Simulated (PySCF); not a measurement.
# C4H3NO: NMR shifts, electronic excitations and K edges in gas and solvents

Aim: compute the NMR shifts, electronic excitations and K edges of C4H3NO (`C=CC(=O)C#N`), and see what a dielectric continuum does where one was used.

Programs: PySCF 2.14.0, with density-fitted response routines of our own. Each step states its level of theory. These are calculated values for one molecule, in the gas phase or a continuum, unless marked as measured. Atoms count from 0, in the outputs and in this text.

## 1. The starting structure

9 atoms, charge 0, multiplicity 1; geometry from: GFN2-xTB. The atoms were then displaced at random by about 0.01 Å, so the start is not that level's minimum.

Bonds of the start (Å): C0–C1 1.31, C1–C2 1.46, C2–O3 1.21, C2–C4 1.47, C4–N5 1.15, C0–H6 1.10, C0–H7 1.05, C1–H8 1.08.

## 2. Relaxing the molecule at PBE0-D3(BJ)/def2-SVP

Job settings and geometry (Å):

```
{"job": {"xc": "PBE0", "basis": "def2-SVP", "d3": "d3bj", "grid": 1, "shake": 0.01, "kind": "geom"}, "charge": 0, "multiplicity": 1}
C     -1.608670    -0.159010     0.049700
C     -0.415810     0.320220    -0.222080
C      0.764360    -0.395260     0.259000
O      0.806190    -1.408610     0.915210
C      2.021410     0.258520    -0.135420
N      2.979810     0.804360    -0.448740
H     -2.510270     0.364010    -0.294220
H     -1.739080    -1.031860     0.616210
H     -0.240140     1.230460    -0.773390
```

On the command line:

```
$ OMP_NUM_THREADS=1 python probes_run.py task.json out
```

One launch serves the whole session: the jobs run in the order shown.

Output:

```text
step   0  E = -283.60490626  max force = 0.031077
step   1  E = -283.60847603  max force = 0.007569
step   2  E = -283.60843969  max force = 0.005133
step   3  E = -283.60859897  max force = 0.001742
step   4  E = -283.60861636  max force = 0.000754
step   5  E = -283.60862219  max force = 0.000547
step   6  E = -283.60862483  max force = 0.000485
step   7  E = -283.60862760  max force = 0.000224
optimisation converged
```

It took 24 s on 1 thread of Arm Neoverse V1, shared host; peak memory 0.4 GiB.

Relaxation path:

```csv
step,energy from step 0 (eV),largest force component (eV/Å)
0,0.0000,1.5980
1,-0.0971,0.3892
2,-0.0961,0.2639
3,-0.1005,0.0896
4,-0.1010,0.0388
5,-0.1011,0.0281
6,-0.1012,0.0249
7,-0.1013,0.0115
```

Close pairs (by a distance rule), those that changed most:

| bond | before (Å) | after (Å) | change (Å) |
| --- | --- | --- | --- |
| C0–H7 | 1.049 | 1.094 | +0.045 |
| C0–C1 | 1.314 | 1.337 | +0.023 |
| C1–C2 | 1.462 | 1.479 | +0.018 |
| C1–H8 | 1.079 | 1.094 | +0.015 |
| C4–N5 | 1.147 | 1.158 | +0.011 |
| C2–C4 | 1.471 | 1.479 | +0.008 |
| C0–H6 | 1.098 | 1.092 | -0.005 |
| C2–O3 | 1.208 | 1.207 | -0.001 |

The final coordinates are the input of the step that follows.

| at the end point | value |
| --- | --- |
| point group (found at 0.08 Å tolerance) | Cs |
| rotational constants (GHz, main isotopes) | 9.125, 2.450, 1.931 |
| dipole moment (D) | 4.08 |

## 3. Nuclear shieldings: PBE0/pcSseg-1 in chloroform

Job settings and geometry (Å):

```
{"job": {"kind": "nmr", "xc": "PBE0", "basis": "pcSseg-1", "solvent": "chloroform", "pop": true}, "charge": 0, "multiplicity": 1}
C     -1.699195    -0.134657     0.015139
C     -0.490696     0.361300    -0.271682
C      0.726519    -0.338106     0.194106
O      0.740884    -1.368261     0.822143
C      2.001822     0.320070    -0.163851
N      3.005387     0.829062    -0.435975
H     -2.614448     0.361992    -0.314678
H     -1.785032    -1.059608     0.593089
H     -0.359235     1.282810    -0.845902
```

Level: GIAO PBE0/pcSseg-1 NMR shielding, non-relativistic, IEF-PCM chloroform.

Output:

```text
coarse grid: 8352 points
cycle   1  E = -283.6102479625  dE =  8.919e-01  |g| = 8.220e-01  |ddm| = 2.902e+00
cycle   2  E = -283.1075485680  dE =  5.027e-01  |g| = 1.808e+00  |ddm| = 2.164e+00
cycle   3  E = -283.7441400484  dE = -6.366e-01  |g| = 9.891e-02  |ddm| = 1.627e+00
cycle   4  E = -283.7457013263  dE = -1.561e-03  |g| = 6.342e-02  |ddm| = 1.080e-01
cycle   5  E = -283.7465242684  dE = -8.229e-04  |g| = 2.328e-02  |ddm| = 5.068e-02
cycle   6  E = -283.7466270527  dE = -1.028e-04  |g| = 6.713e-03  |ddm| = 1.974e-02
cycle   7  E = -283.7466367585  dE = -9.706e-06  |g| = 1.835e-03  |ddm| = 5.544e-03
final grid: 83152 points
cycle   8  E = -283.7921487272  dE =  5.402e-06  |g| = 1.296e-02  |ddm| = 2.044e-02
cycle   9  E = -283.7920483796  dE =  1.003e-04  |g| = 2.639e-02  |ddm| = 2.969e-02
cycle  10  E = -283.7921816050  dE = -1.332e-04  |g| = 1.230e-03  |ddm| = 2.056e-02
cycle  11  E = -283.7921819571  dE = -3.521e-07  |g| = 2.468e-04  |ddm| = 9.522e-04
cycle  12  E = -283.7921819649  dE = -7.825e-09  |g| = 1.697e-04  |ddm| = 2.671e-04
cycle  13  E = -283.7921819705  dE = -5.532e-09  |g| = 4.574e-05  |ddm| = 1.242e-04
cycle  14  E = -283.7921819709  dE = -4.780e-10  |g| = 1.227e-05  |ddm| = 4.057e-05
converged SCF energy = -283.7921819709

GIAO shielding tensors (ppm)
atom      isotropic    diamagn.    paramagn.     s11        s22        s33       span
  0 C       34.086     253.399    -219.312    -90.748     13.828    179.179    269.928
  1 C       44.152     258.138    -213.986    -72.296     64.538    140.214    212.510
  2 C       13.584     246.553    -232.969    -96.181     47.964     88.969    185.150
  3 O     -298.571     399.378    -697.949   -862.446   -425.064    391.796   1254.242
  4 C       63.560     261.305    -197.745    -56.974    -40.374    288.028    345.002
  5 N      -33.365     339.039    -372.404   -197.815   -166.707    264.426    462.241
  6 H       24.397      27.967      -3.571     21.744     24.365     27.082      5.339
  7 H       23.854      29.333      -5.480     20.676     23.314     27.570      6.894
  8 H       24.369      30.821      -6.452     21.143     23.758     28.206      7.064
```

Wall time 8.6 s (1 thread of Arm Neoverse V1, shared host); peak memory 0.55 GiB.

The references, computed at this level on geometries of the same kind, shield at (ppm): 1H TMS 31.25, 13C TMS 185.2, 15N NH3 267.8, 17O H2O 341.0. Their shielding less the atom's gives the shift. The references are single molecules in the same continuum, so shifts against H2O, NH3, PH3, H3PO4 or CFCl3 are not on the usual liquid scales and can be off by tens of ppm.

```csv
atoms,environment,σ (ppm),δ (ppm)
C2,acyl cyanide carbonyl carbon,13.6,171.6
C0,β carbon of a C=C–C=O unit,34.1,151.1
C1,α carbon of a C=C–C=O unit,44.2,141.0
C4,nitrile carbon,63.6,121.6
H7,hydrogen on a β carbon of a C=C–C=O unit,23.85,7.39
H8,hydrogen on an α carbon of a C=C–C=O unit,24.37,6.88
H6,hydrogen on a β carbon of a C=C–C=O unit,24.40,6.85
O3,ketone oxygen,-298.6,639.5
N5,nitrile nitrogen,-33.4,301.2
```

The run also stored atomic charges by several schemes (e):

```csv
atoms,Mulliken,IAO,Hirshfeld,ESP fit
C0,-0.07,-0.20,-0.02,-0.19
C1,-0.26,-0.21,-0.05,-0.37
C2,0.33,0.36,0.18,0.63
O3,-0.35,-0.38,-0.21,-0.46
C4,0.11,0.11,0.09,0.22
N5,-0.26,-0.22,-0.20,-0.40
```

Mayer bond orders: C0–C1 1.89, C1–C2 0.98, C2–O3 1.97, C2–C4 0.91, C4–N5 3.01.

## 4. Nuclear shieldings: PBE0/pcSseg-1 in methanol

Same as in step 3 but for these lines:

```diff
@@ -1,2 +1,2 @@
-{"job": {"kind": "nmr", "xc": "PBE0", "basis": "pcSseg-1", "solvent": "chloroform", "pop": true}, "charge": 0, "multiplicity": 1}
+{"job": {"kind": "nmr", "xc": "PBE0", "basis": "pcSseg-1", "solvent": "methanol", "pop": false}, "charge": 0, "multiplicity": 1}
 C     -1.699195    -0.134657     0.015139
```

With the program's defaults for keys left out, this is: GIAO PBE0/pcSseg-1 NMR shielding, non-relativistic, IEF-PCM methanol.

Output:

```text
coarse grid: 8352 points
cycle   1  E = -283.6168023889  dE =  8.854e-01  |g| = 8.131e-01  |ddm| = 2.902e+00
cycle   2  E = -283.1535202930  dE =  4.633e-01  |g| = 1.750e+00  |ddm| = 2.040e+00
cycle   3  E = -283.7468266783  dE = -5.933e-01  |g| = 9.753e-02  |ddm| = 1.520e+00
cycle   4  E = -283.7483802278  dE = -1.554e-03  |g| = 6.141e-02  |ddm| = 1.044e-01
cycle   5  E = -283.7491472547  dE = -7.670e-04  |g| = 2.272e-02  |ddm| = 4.847e-02
cycle   6  E = -283.7492450836  dE = -9.783e-05  |g| = 6.172e-03  |ddm| = 1.885e-02
cycle   7  E = -283.7492533684  dE = -8.285e-06  |g| = 1.688e-03  |ddm| = 5.165e-03
final grid: 83152 points
cycle   8  E = -283.7947599903  dE =  3.666e-06  |g| = 1.256e-02  |ddm| = 2.038e-02
cycle   9  E = -283.7946713379  dE =  8.865e-05  |g| = 2.506e-02  |ddm| = 2.801e-02
cycle  10  E = -283.7947909648  dE = -1.196e-04  |g| = 1.186e-03  |ddm| = 1.914e-02
cycle  11  E = -283.7947912938  dE = -3.289e-07  |g| = 2.071e-04  |ddm| = 9.020e-04
cycle  12  E = -283.7947913006  dE = -6.826e-09  |g| = 1.337e-04  |ddm| = 2.330e-04
cycle  13  E = -283.7947913038  dE = -3.237e-09  |g| = 4.772e-05  |ddm| = 1.033e-04
cycle  14  E = -283.7947913043  dE = -4.956e-10  |g| = 1.365e-05  |ddm| = 3.854e-05
converged SCF energy = -283.7947913043

GIAO shielding tensors (ppm)
atom      isotropic    diamagn.    paramagn.     s11        s22        s33       span
  0 C       32.691     253.369    -220.679    -92.493     10.987    179.578    272.071
  1 C       43.971     258.056    -214.085    -72.300     63.776    140.437    212.736
  2 C       12.875     246.649    -233.774    -96.642     46.779     88.488    185.130
  3 O     -287.089     399.692    -686.781   -839.475   -413.505    391.713   1231.189
  4 C       63.223     261.141    -197.917    -57.678    -40.653    288.001    345.679
  5 N      -28.954     339.491    -368.445   -191.104   -161.435    265.678    456.782
  6 H       24.248      27.831      -3.583     21.603     24.195     26.946      5.343
  7 H       23.794      29.300      -5.506     20.531     23.301     27.551      7.020
  8 H       24.271      30.696      -6.426     21.118     23.609     28.085      6.967
```

Wall time 7.3 s (1 thread of Arm Neoverse V1, shared host); peak memory 0.56 GiB.

Key values: δ C2 172.6, C0 152.8, C1 141.5, C4 122.2, H7 7.45, H6 6.99 ppm.

## 5. NMR shieldings: PBE0/pcSseg-1 in water

Same as in step 4 but for these lines:

```diff
@@ -1,2 +1,2 @@
-{"job": {"kind": "nmr", "xc": "PBE0", "basis": "pcSseg-1", "solvent": "methanol", "pop": false}, "charge": 0, "multiplicity": 1}
+{"job": {"kind": "nmr", "xc": "PBE0", "basis": "pcSseg-1", "solvent": "water", "pop": false}, "charge": 0, "multiplicity": 1}
 C     -1.699195    -0.134657     0.015139
```

Level: GIAO PBE0/pcSseg-1 NMR shielding, non-relativistic, IEF-PCM water.

Output:

```text
coarse grid: 8352 points
cycle   1  E = -283.6175070863  dE =  8.847e-01  |g| = 8.122e-01  |ddm| = 2.902e+00
cycle   2  E = -283.1583316514  dE =  4.592e-01  |g| = 1.743e+00  |ddm| = 2.027e+00
cycle   3  E = -283.7471233140  dE = -5.888e-01  |g| = 9.739e-02  |ddm| = 1.509e+00
cycle   4  E = -283.7486764726  dE = -1.553e-03  |g| = 6.118e-02  |ddm| = 1.040e-01
cycle   5  E = -283.7494375701  dE = -7.611e-04  |g| = 2.263e-02  |ddm| = 4.823e-02
cycle   6  E = -283.7495345849  dE = -9.701e-05  |g| = 6.118e-03  |ddm| = 1.874e-02
cycle   7  E = -283.7495427325  dE = -8.148e-06  |g| = 1.675e-03  |ddm| = 5.126e-03
final grid: 83152 points
cycle   8  E = -283.7950487628  dE =  3.499e-06  |g| = 1.252e-02  |ddm| = 2.038e-02
cycle   9  E = -283.7949612232  dE =  8.754e-05  |g| = 2.493e-02  |ddm| = 2.784e-02
cycle  10  E = -283.7950795532  dE = -1.183e-04  |g| = 1.182e-03  |ddm| = 1.899e-02
cycle  11  E = -283.7950798797  dE = -3.265e-07  |g| = 2.047e-04  |ddm| = 8.974e-04
cycle  12  E = -283.7950798866  dE = -6.827e-09  |g| = 1.306e-04  |ddm| = 2.307e-04
cycle  13  E = -283.7950798896  dE = -3.080e-09  |g| = 4.746e-05  |ddm| = 1.013e-04
cycle  14  E = -283.7950798901  dE = -4.854e-10  |g| = 1.375e-05  |ddm| = 3.814e-05
converged SCF energy = -283.7950798901

GIAO shielding tensors (ppm)
atom      isotropic    diamagn.    paramagn.     s11        s22        s33       span
  0 C       32.546     253.367    -220.822    -92.673     10.690    179.621    272.294
  1 C       43.945     258.045    -214.100    -72.307     63.679    140.464    212.771
  2 C       12.796     246.659    -233.863    -96.694     46.645     88.436    185.130
  3 O     -285.798     399.727    -685.525   -836.885   -412.213    391.706   1228.591
  4 C       63.185     261.121    -197.937    -57.755    -40.687    287.996    345.751
  5 N      -28.474     339.541    -368.016   -190.374   -160.858    265.810    456.184
  6 H       24.232      27.816      -3.584     21.588     24.176     26.931      5.343
  7 H       23.789      29.298      -5.509     20.516     23.300     27.550      7.034
  8 H       24.259      30.682      -6.423     21.115     23.592     28.071      6.956
```

Run time: 7.4 s. Hardware: 1 thread of Arm Neoverse V1, shared host; peak memory 0.56 GiB.

Key values: δ C2 172.7, C0 153.0, C1 141.6, C4 122.3, H7 7.45, H6 7.01 ppm.

## 6. Shielding tensors: WP04/pcSseg-1 in chloroform

Same as in step 5 but for these lines:

```diff
@@ -1,2 +1,2 @@
-{"job": {"kind": "nmr", "xc": "PBE0", "basis": "pcSseg-1", "solvent": "water", "pop": false}, "charge": 0, "multiplicity": 1}
+{"job": {"kind": "nmr", "xc": "WP04", "basis": "pcSseg-1", "solvent": "chloroform", "pop": false}, "charge": 0, "multiplicity": 1}
 C     -1.699195    -0.134657     0.015139
```

Method: GIAO WP04/pcSseg-1 NMR shielding, non-relativistic, IEF-PCM chloroform.

Output:

```text
coarse grid: 8352 points
cycle   1  E = -290.1055391483  dE =  8.897e-01  |g| = 1.158e+00  |ddm| = 2.949e+00
cycle   2  E = -288.8319507347  dE =  1.274e+00  |g| = 2.716e+00  |ddm| = 3.300e+00
cycle   3  E = -290.3389223146  dE = -1.507e+00  |g| = 2.556e-01  |ddm| = 2.759e+00
cycle   4  E = -290.3523213451  dE = -1.340e-02  |g| = 1.270e-01  |ddm| = 2.762e-01
cycle   5  E = -290.3551738457  dE = -2.853e-03  |g| = 7.070e-02  |ddm| = 1.080e-01
cycle   6  E = -290.3561264339  dE = -9.526e-04  |g| = 2.140e-02  |ddm| = 5.326e-02
cycle   7  E = -290.3562274808  dE = -1.010e-04  |g| = 4.789e-03  |ddm| = 1.797e-02
cycle   8  E = -290.3562324184  dE = -4.938e-06  |g| = 6.464e-04  |ddm| = 4.116e-03
final grid: 83152 points
cycle   9  E = -290.4236906110  dE = -1.965e-05  |g| = 8.440e-03  |ddm| = 2.318e-02
cycle  10  E = -290.4236312524  dE =  5.936e-05  |g| = 1.923e-02  |ddm| = 1.868e-02
cycle  11  E = -290.4237050332  dE = -7.378e-05  |g| = 1.941e-03  |ddm| = 1.433e-02
cycle  12  E = -290.4237058125  dE = -7.793e-07  |g| = 3.038e-04  |ddm| = 1.437e-03
cycle  13  E = -290.4237058298  dE = -1.728e-08  |g| = 1.834e-04  |ddm| = 3.637e-04
cycle  14  E = -290.4237058353  dE = -5.516e-09  |g| = 9.097e-05  |ddm| = 1.454e-04
cycle  15  E = -290.4237058371  dE = -1.736e-09  |g| = 2.481e-05  |ddm| = 6.528e-05
cycle  16  E = -290.4237058372  dE = -1.236e-10  |g| = 8.901e-06  |ddm| = 2.013e-05
converged SCF energy = -290.4237058372

GIAO shielding tensors (ppm)
atom      isotropic    diamagn.    paramagn.     s11        s22        s33       span
  0 C       22.726     254.023    -231.297   -100.858      4.047    164.988    265.846
  1 C       33.084     258.427    -225.343    -81.500     51.818    128.934    210.434
  2 C        2.172     247.987    -245.815   -109.834     41.171     75.179    185.013
  3 O     -275.145     401.622    -676.767   -786.189   -412.367    373.119   1159.308
  4 C       55.785     263.101    -207.316    -66.656    -52.070    286.082    352.738
  5 N      -38.227     339.155    -377.382   -204.604   -172.600    262.523    467.127
  6 H       24.952      28.184      -3.232     22.316     24.947     27.593      5.278
  7 H       24.415      29.930      -5.515     21.347     23.860     28.040      6.693
  8 H       24.977      31.450      -6.473     21.912     24.345     28.674      6.762
```

Wall time 7.9 s (1 thread of Arm Neoverse V1, shared host); peak memory 0.56 GiB.

Key values: δ C2 170.9, C0 150.4, C1 140.0, C4 117.3, H7 7.13, H6 6.60 ppm.

## 7. Shielding tensors: wB97X-D/pcSseg-1 in chloroform

Same as in step 6 but for these lines:

```diff
@@ -1,2 +1,2 @@
-{"job": {"kind": "nmr", "xc": "WP04", "basis": "pcSseg-1", "solvent": "chloroform", "pop": false}, "charge": 0, "multiplicity": 1}
+{"job": {"kind": "nmr", "xc": "wB97X-D", "basis": "pcSseg-1", "solvent": "chloroform", "pop": false}, "charge": 0, "multiplicity": 1}
 C     -1.699195    -0.134657     0.015139
```

With the program's defaults for keys left out, this is: GIAO wB97X-D/pcSseg-1 NMR shielding, non-relativistic, IEF-PCM chloroform.

Output:

```text
coarse grid: 8352 points
cycle   1  E = -283.7880822594  dE =  1.001e+00  |g| = 9.292e-01  |ddm| = 2.858e+00
cycle   2  E = -283.5318309462  dE =  2.563e-01  |g| = 1.548e+00  |ddm| = 1.840e+00
cycle   3  E = -283.9696549257  dE = -4.378e-01  |g| = 5.194e-02  |ddm| = 1.160e+00
cycle   4  E = -283.9702123366  dE = -5.574e-04  |g| = 3.550e-02  |ddm| = 6.990e-02
cycle   5  E = -283.9704907892  dE = -2.785e-04  |g| = 1.208e-02  |ddm| = 3.241e-02
cycle   6  E = -283.9705207958  dE = -3.001e-05  |g| = 5.702e-03  |ddm| = 1.642e-02
cycle   7  E = -283.9705300797  dE = -9.284e-06  |g| = 1.679e-03  |ddm| = 6.536e-03
final grid: 83152 points
cycle   8  E = -284.0189612768  dE = -9.322e-05  |g| = 5.717e-03  |ddm| = 3.094e-02
cycle   9  E = -284.0189557171  dE =  5.560e-06  |g| = 8.086e-03  |ddm| = 9.139e-03
cycle  10  E = -284.0189689114  dE = -1.319e-05  |g| = 6.834e-04  |ddm| = 4.855e-03
cycle  11  E = -284.0189690326  dE = -1.212e-07  |g| = 4.692e-04  |ddm| = 1.280e-03
cycle  12  E = -284.0189690899  dE = -5.724e-08  |g| = 1.356e-04  |ddm| = 4.235e-04
cycle  13  E = -284.0189690956  dE = -5.716e-09  |g| = 5.286e-05  |ddm| = 2.343e-04
cycle  14  E = -284.0189690974  dE = -1.789e-09  |g| = 2.344e-05  |ddm| = 1.180e-04
cycle  15  E = -284.0189690976  dE = -2.227e-10  |g| = 5.740e-06  |ddm| = 5.081e-05
converged SCF energy = -284.0189690976

GIAO shielding tensors (ppm)
atom      isotropic    diamagn.    paramagn.     s11        s22        s33       span
  0 C       32.881     253.461    -220.580    -95.192     15.190    178.646    273.838
  1 C       44.675     258.675    -214.000    -73.491     67.838    139.678    213.169
  2 C       11.578     246.888    -235.310   -100.510     45.815     89.430    189.940
  3 O     -297.149     400.042    -697.191   -856.957   -425.648    391.159   1248.117
  4 C       62.980     261.789    -198.808    -58.925    -41.901    289.766    348.692
  5 N      -32.183     339.335    -371.518   -197.296   -168.403    269.148    466.444
  6 H       24.467      28.089      -3.622     21.742     24.439     27.221      5.479
  7 H       23.939      29.472      -5.533     20.646     23.411     27.760      7.113
  8 H       24.547      30.965      -6.419     21.325     23.905     28.410      7.086
```

Run time: 9.8 s. Hardware: 1 thread of Arm Neoverse V1, shared host; peak memory 0.57 GiB.

This run: δ C2 173.7, C0 152.4, C1 140.6, C4 122.3, H7 7.42, H6 6.89 ppm.

(Part 1 of 2 ends here.)
